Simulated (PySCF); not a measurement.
An unknown shows these calculated signals:

¹H NMR (600 MHz, computed): δ 4.63 (dt, J = 52.7, 7.7 Hz, 2H), 1.84 (qdt, J = 8.1, 7.7, 7.7 Hz, 2H), 0.86 (t, J = 8.1 Hz, 3H).

¹³C{¹H} NMR (computed): δ 88.9 (CH2, d, J = 224.1 Hz), 28.1 (CH2, d, J = 17.5 Hz), 9.6 (CH3, d, J = 11.4 Hz).

Averaged over atoms made equivalent by symmetry, fast rotation or ring inversion, non-relativistic Hamiltonian, one computed conformer, gas phase. Coordinates at the GFN2-xTB level; J: B3LYP/pcJ-1 (spin–dipole term only in couplings to heteroatoms); PBE0/pcSseg-1 with gauge-including orbitals; PySCF 2.14.0 with density-fitted response routines.

Referencing at the same level of theory: ¹H (σ = 31.72 ppm) and ¹³C (σ = 186.93 ppm) vs TMS.

Q: Which of these does the molecule contain: a CH3CH2 unit, a (CH3)2CH unit, an aldehyde, an OH group?

A: 
- A CH3CH2 unit: yes (δC 9.6, 28.1; δH 0.86 (t), 1.84 (qdt)).
- A (CH3)2CH unit: no.
- An aldehyde: no.
- An OH group: no.

The data belong to `CCCF`, C$_{3}$H$_{7}$F; they needn't prove each group on their own.

Carbon signals by region: 1 at 50–100 ppm, 2 below 50 ppm.

Common functionals overestimate the size of one-bond C–F couplings by tens of Hz; these are unscaled. Splittings below 1 Hz are ignored in the labels, and close J values are merged. Unscaled 3J(H,H) at this level run about 10 % above measured values. Shifts are as computed. Against solution values, carbons near 30 ppm lie about +3 ppm off and those near 130 ppm about +5 ppm. Of 1211 compounds with measured shifts, 218 miss one by over three times the rms of a fit or turn the order of signals round; such compounds aren't used in these exercises. Vicinal H,H couplings across rotating CH2–CH2 and CH–CH2 bonds are estimated from the computed gauche and anti values for equal rotamer populations, (2 J gauche + J anti)/3. Vicinal couplings across rotatable single bonds and in flexible rings belong to the one computed conformer; a conformer average would change them.

Wall time of the runs with 11 atoms in the input: PBE0/pcSseg-1 NMR shielding, 5.9 s; B3LYP/pcJ-1 indirect spin-spin coupling, 12 s. They ran on one thread (processor not recorded). Each time covers all that its run computed.
